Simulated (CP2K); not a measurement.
**C3H6O2S (SMILES OC(S)C1CO1) at IPEA1-xTB**

What is the vertical electron affinity of C3H6O2S at IPEA1-xTB? Input form: an ASE script.

Program for the calculation: CP2K 2026.2.

5 further runs of the same task are left out: 5 set aside as unsound or not needed.

## 1. Starting point

C3H6O2S: 12 atoms, total charge 0, spin state singlet. As SMILES, `OC(S)C1CO1`. The shape comes from a force field and isn't a relaxed structure. This is one conformer, not always the lowest.

Bond lengths: O1–C2 1.382 Å, C2–S3 1.778 Å, C2–C4 1.507 Å, C4–C5 1.542 Å, C4–O6 1.502 Å, C5–O6 1.410 Å, O1–H7 0.985 Å, C2–H8 1.091 Å, S3–H9 1.347 Å, C4–H10 1.008 Å, C5–H11 1.122 Å, C5–H12 1.077 Å. Some angles: O1–C2–S3 109.2°, O1–C2–C4 116.0°, S3–C2–C4 106.3°, C2–C4–C5 120.4°, C2–C4–O6 110.8°, C5–C4–O6 55.2°, C4–C5–O6 60.9°, C4–O6–C5 63.9°, O1–C2–H8 108.9°, S3–C2–H8 107.9°.

## 2. Energy and gradient at IPEA1-xTB

Input file molecule.xyz:

```xyz
12

O     -0.827400    -0.977100     1.156300
C      0.403600    -0.870500     0.537200
S      1.548000    -0.075200     1.641500
C      0.431600    -0.078600    -0.744700
C     -0.550100     1.090700    -0.961800
O     -0.881800    -0.184300    -1.464900
H     -1.463700    -1.149900     0.424100
H      0.781900    -1.871800     0.327400
H      0.728100     0.875200     2.129400
H      1.276500    -0.148400    -1.290400
H     -1.139100     1.467900    -0.084000
H     -0.230600     1.866700    -1.636300
```

Input file cp2k_ase.py:

```python
import numpy as np
from ase.io import read
from ase.calculators.cp2k import CP2K

atoms = read("molecule.xyz")
atoms.set_cell([15.0, 15.7, 15.8])
atoms.center()
template = """
&FORCE_EVAL
 METHOD Quickstep
 &DFT
  &QS
   METHOD XTB
   EPS_DEFAULT 1.0E-10
   &XTB
    GFN_TYPE TBLITE
    &TBLITE
     METHOD IPEA1
    &END TBLITE
    CHECK_ATOMIC_CHARGES F
   &END XTB
  &END QS
  # cluster boundary conditions
  &POISSON
   PERIODIC NONE
   POISSON_SOLVER ANALYTIC
  &END POISSON
  &SCF
   SCF_GUESS ATOMIC
   EPS_SCF 1.0E-07
   MAX_SCF 150
   ADDED_MOS 4
   &DIAGONALIZATION
    ALGORITHM STANDARD
   &END DIAGONALIZATION
   &MIXING
    METHOD DIRECT_P_MIXING
    ALPHA 0.4
   &END MIXING
   &SMEAR ON
    METHOD FERMI_DIRAC
    ELECTRONIC_TEMPERATURE [K] 300
   &END SMEAR
  &END SCF
  # extra output
  &PRINT
   &MOMENTS
    PERIODIC F
    REFERENCE COM
    MAX_MOMENT 1
   &END MOMENTS
   &MO ON
    ENERGIES T
    OCCUPATION_NUMBERS T
    NDIGITS 6
    &EACH
     QS_SCF 0
    &END EACH
    ADD_LAST NUMERIC
   &END MO
   &HIRSHFELD OFF
   &END HIRSHFELD
  &END PRINT
 &END DFT
 # structure
 &SUBSYS
 &END SUBSYS
&END FORCE_EVAL
"""
cp2k = CP2K(command="cp2k.psmp -s", label="gas", inp=template, basis_set=None, basis_set_file=None, potential_file=None, pseudo_potential=None, xc=None, cutoff=None, max_scf=None, charge=None, uks=False,
            force_eval_method=None, print_level="LOW", poisson_solver=None, stress_tensor=False)
atoms.calc = cp2k
print("E / eV:", round(atoms.get_potential_energy(), 6))
forces = atoms.get_forces()
print(np.array2string(forces, precision=5, suppress_small=True))
print("largest force / (eV/A): %.4f" % np.linalg.norm(forces, axis=1).max())
```

The run is started by

```sh
$ OMP_NUM_THREADS=1 python cp2k_ase.py
```

What it wrote:

```text
E / eV: -647.463792
[[-0.5397   0.38709 -1.03455]
 [-0.25121 -0.28555 -0.58923]
 [ 0.00671  0.84648  1.30848]
 [-7.33688  1.5729   1.37364]
 [ 1.11117 -1.50904  2.15455]
 [ 2.16264  0.57224  0.55228]
 [ 0.19713  0.1887   0.90323]
 [ 0.61795 -0.21062 -0.06482]
 [ 0.49682 -0.69097 -0.51766]
 [ 3.03999 -0.24545 -2.43567]
 [ 0.70395 -0.67548 -1.2065 ]
 [-0.20857  0.0497  -0.44375]]
largest force / (eV/A): 7.6283
```

gas.out:

```text
CP2K| version string:                                       CP2K version 2026.2
 CP2K| Input file name                                                   gas.inp

 GLOBAL| Basis set file name                                           BASIS_SET
 GLOBAL| Potential file name                                           POTENTIAL
 GLOBAL| Coordinate file name                                      __STD_INPUT__
 GLOBAL| Method name                                                        CP2K
 GLOBAL| Project name                                                        gas
 GLOBAL| Run type                                                   ENERGY_FORCE
 GLOBAL| FFT library                                                       FFTW3
 GLOBAL| Diagonalization library                                       ScaLAPACK
 GLOBAL| Global print level                                                  LOW
 GLOBAL| Total number of message passing processes                             1
 GLOBAL| Number of threads for this process                                    1
 GLOBAL| CPU model name                                 Intel(R) Xeon(R) 6975P-C

 GENERATE|  Preliminary Number of Bonds generated:                             0
 GENERATE|  Achieved consistency in connectivity generation.

[... 3 lines left out ...]
 *** WARNING in qs_kind_types.F:2330 :: Information provided in the input ***
[... 5 lines left out ...]
 *** WARNING in qs_kind_types.F:2330 :: Information provided in the input ***
[... 80 lines left out ...]
  *** SCF run converged in    18 steps ***
[... 2 lines left out ...]
  Repulsive potential energy:                                   0.22439342253219
[... 1 line left out ...]
  Self-consistent dispersion energy:                            0.00000000000000
[... 2 lines left out ...]
  Electronic entropic energy:                                  -0.00000000000000
[... 2 lines left out ...]
  Total energy:                                               -23.79385757984587
[... 2 lines left out ...]
 TB_DIPOLE| Dipole type                                             non-periodic
[... 1 line left out ...]
 TB_DIPOLE| Moment [a.u.]           0.27361003       0.46822323      -0.18485842
[... 1 line left out ...]
 TB_DIPOLE| Derivative [a.u.]       0.00000000       0.00000000       0.00000000
[... 39 lines left out ...]
 -------------------------------------------------------------------------------
```

It took 1.7 s on 1 thread of Intel Xeon 6975P-C (Granite Rapids), shared host; peak memory 0.19 GiB.

## 3. The doublet anion at the same level

molecule.xyz is that of step 2.

Input file job.py:

```python
import numpy as np
from ase.io import read
from ase.calculators.cp2k import CP2K

atoms = read("molecule.xyz")
atoms.set_cell([15.0, 15.7, 15.8])
atoms.center()
inp = """
&FORCE_EVAL
 METHOD QS
 &DFT
  CHARGE -1
  MULTIPLICITY 2
  LSD T
  &QS
   METHOD XTB
   EPS_DEFAULT 1.0E-10
   &XTB
    GFN_TYPE TBLITE
    &TBLITE
     METHOD IPEA1
    &END TBLITE
    CHECK_ATOMIC_CHARGES F
   &END XTB
  &END QS
  &POISSON
   PERIODIC NONE
   POISSON_SOLVER ANALYTIC
  &END POISSON
  &SCF
   SCF_GUESS ATOMIC
   EPS_SCF 1.0E-07
   MAX_SCF 150
   ADDED_MOS 4
   &DIAGONALIZATION
    ALGORITHM STANDARD
   &END DIAGONALIZATION
   &MIXING
    METHOD DIRECT_P_MIXING
    ALPHA 0.4
   &END MIXING
   &SMEAR ON
    METHOD FERMI_DIRAC
    ELECTRONIC_TEMPERATURE [K] 300
   &END SMEAR
  &END SCF
  &PRINT
   &MOMENTS
    PERIODIC F
    REFERENCE COM
    MAX_MOMENT 1
   &END MOMENTS
   &MO ON
    ENERGIES T
    OCCUPATION_NUMBERS T
    NDIGITS 6
    &EACH
     QS_SCF 0
    &END EACH
    ADD_LAST NUMERIC
   &END MO
   &HIRSHFELD OFF
   &END HIRSHFELD
  &END PRINT
 &END DFT
 &SUBSYS
 &END SUBSYS
&END FORCE_EVAL
"""
calculator = CP2K(command="cp2k.psmp -s", label="qs", inp=inp, basis_set=None, basis_set_file=None, potential_file=None, pseudo_potential=None, xc=None, cutoff=None, max_scf=None, charge=None, uks=False,
            force_eval_method=None, print_level="LOW", poisson_solver=None, stress_tensor=False)
atoms.calc = calculator
e = atoms.get_potential_energy()
f = atoms.get_forces()
print(f"energy = {e:.6f} eV")
print("forces (eV/angstrom):")
for s, v in zip(atoms.get_chemical_symbols(), f):
    print(f"{s:2s} {v[0]:10.5f} {v[1]:10.5f} {v[2]:10.5f}")
```

The run is started by

```sh
$ OMP_NUM_THREADS=1 python job.py
```

What it wrote:

```text
energy = -651.089643 eV
forces (eV/angstrom):
O    -0.60316    0.15180   -1.01372
C    -0.43106   -0.32138   -0.83788
S     0.65971    0.52212    1.47483
C    -7.27357    1.57952    1.43381
C     1.01847   -1.41517    2.05452
O     2.06012    0.55525    0.35824
H     0.28771    0.25327    1.05924
H     0.62252    0.00438   -0.01876
H     0.15871   -0.45048   -0.48578
H     2.88144   -0.24707   -2.28399
H     0.87556   -0.63943   -1.47642
H    -0.25644    0.00719   -0.26409
```

qs.out:

```text
CP2K| version string:                                       CP2K version 2026.2
 CP2K| Input file name                                                    qs.inp

 GLOBAL| Basis set file name                                           BASIS_SET
 GLOBAL| Potential file name                                           POTENTIAL
 GLOBAL| Coordinate file name                                      __STD_INPUT__
 GLOBAL| Method name                                                        CP2K
 GLOBAL| Project name                                                         qs
 GLOBAL| Run type                                                   ENERGY_FORCE
 GLOBAL| FFT library                                                       FFTW3
 GLOBAL| Diagonalization library                                       ScaLAPACK
 GLOBAL| Global print level                                                  LOW
 GLOBAL| Total number of message passing processes                             1
 GLOBAL| Number of threads for this process                                    1
 GLOBAL| CPU model name                                 Intel(R) Xeon(R) 6975P-C

 GENERATE|  Preliminary Number of Bonds generated:                             0
 GENERATE|  Achieved consistency in connectivity generation.

[... 3 lines left out ...]
 *** WARNING in qs_kind_types.F:2330 :: Information provided in the input ***
[... 5 lines left out ...]
 *** WARNING in qs_kind_types.F:2330 :: Information provided in the input ***
[... 97 lines left out ...]
  *** SCF run converged in    27 steps ***
[... 2 lines left out ...]
  Repulsive potential energy:                                   0.22439342253219
[... 1 line left out ...]
  Self-consistent dispersion energy:                            0.00000000000000
[... 2 lines left out ...]
  Electronic entropic energy:                                  -0.00000896078431
[... 2 lines left out ...]
  Total energy:                                               -23.92710514843911
[... 2 lines left out ...]
 TB_DIPOLE| Dipole type                                             non-periodic
[... 1 line left out ...]
 TB_DIPOLE| Moment [a.u.]           0.51386355      -0.22225890       0.36046971
[... 1 line left out ...]
 TB_DIPOLE| Derivative [a.u.]       0.00000000       0.00000000       0.00000000
[... 49 lines left out ...]
 -------------------------------------------------------------------------------
```

It took 1.6 s on 1 thread of Intel Xeon 6975P-C (Granite Rapids), shared host; peak memory 0.19 GiB.

## 4. What came out

Level: IPEA1-xTB.

```
                                                  quantity         value
                             singlet C3H6O2S: total energy  -23.79386 Eh
singlet C3H6O2S: dipole moment (from atomic charges alone)        1.46 D
                              singlet C3H6O2S: HOMO energy     -11.19 eV
                              singlet C3H6O2S: LUMO energy      -5.78 eV
                            singlet C3H6O2S: HOMO–LUMO gap       5.41 eV
                               doublet anion: total energy  -23.92711 Eh
         doublet anion: HOMO energy (highest over α and β)      -1.52 eV
          doublet anion: LUMO energy (lowest over α and β)      -1.13 eV
         vertical electron affinity (to the doublet anion)      3.626 eV
```

In words: At fixed nuclei the extra electron is bound by 3.63 eV (84 kcal/mol). No empirical shift is applied, and without it xTB methods put this difference several eV too high. The dipole (singlet C3H6O2S) comes from point charges on the atoms alone, without atomic dipoles, so it is partial.
